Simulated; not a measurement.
in.yaml

```yaml
crystal:
  periodic: [false, false, false]
  atoms:
    - {symbol: C, position_ang: [0.000000, 0.000000, 0.366733]}
    - {symbol: H, position_ang: [0.000000, 0.000000, 1.455195]}
    - {symbol: F, position_ang: [0.000000, 1.258200, -0.103017]}
    - {symbol: F, position_ang: [1.089633, -0.629100, -0.103017]}
    - {symbol: F, position_ang: [-1.089633, -0.629100, -0.103017]}
basis:
  gaussian: {orbitals: "6-31G*"}
magnetization: {spin_polarized: false}
correlation: {method: ccsdt_q, electrons: outside_noble_gas}
```

```sh
$ dft run in.yaml --threads 2 --pin off --events-out ev --progress --plain --max-ram 24576MiB --backend cuda --devices 0, --max-vram 18GiB
```

Output:

```
1097 factors; integrals over basis functions are off by at most 2.2e-7 eV
mean field evaluation 1: about -9161.0667 eV, gradient 3.9e1 eV
mean field evaluation 2: about -9161.0703 eV, gradient 3.9e1 eV
mean field evaluation 4: about -9163.9323 eV, gradient 2.6e0 eV
mean field evaluation 8: about -9163.9569 eV, gradient 1.4e-4 eV
mean field evaluation 16: about -9163.9522 eV, gradient 1.7e-1 eV
mean field -9163.95690206 eV, -336.7692045978 hartree, gradient 1.4e-6 eV, S^2 0.000000; 0 other end points of the search recorded, 0 dependent functions left out
4 core orbitals not correlated: weight in the atoms' cores, before any rotation towards them, 1.000 or more for the frozen orbitals, at most 0.000 for the correlated occupied ones
reference -9163.95690206 eV, -336.7692045978 hartree; 13, 13 occupied and 45, 45 virtual orbitals, 1097 factors
second order -17.35762570 eV of doubles, -0.00000000 eV of singles
cycle   1  -17.16284789 eV  change    1.9e-1 eV  update   1.0e-1
cycle   2  -17.76513108 eV  change   -6.0e-1 eV  update   4.8e-2
cycle   3  -18.05886298 eV  change   -2.9e-1 eV  update   1.6e-2
cycle   4  -18.05019992 eV  change    8.7e-3 eV  update   5.1e-3
cycle   5  -18.03293188 eV  change    1.7e-2 eV  update   2.5e-3
cycle   6  -18.03295026 eV  change   -1.8e-5 eV  update   7.6e-4
cycle   7  -18.03436080 eV  change   -1.4e-3 eV  update   2.8e-4
cycle   8  -18.03437406 eV  change   -1.3e-5 eV  update   1.1e-4
cycle   9  -18.03418918 eV  change    1.8e-4 eV  update   3.3e-5
cycle  10  -18.03419408 eV  change   -4.9e-6 eV  update   1.1e-5
cycle  11  -18.03417197 eV  change    2.2e-5 eV  update   4.1e-6
cycle  12  -18.03416794 eV  change    4.0e-6 eV  update   1.5e-6
cycle  13  -18.03416987 eV  change   -1.9e-6 eV  update   4.2e-7
perturbative correction -0.03027755 eV, -0.0011126796 hartree
Total energy: -9182.02134949 eV, -337.4330607962 hartree
```

Ran on 2 threads of AMD EPYC 7R13 with a shared H100 80 GB, shared host: 12 s wall, 0.79 GiB peak host memory.
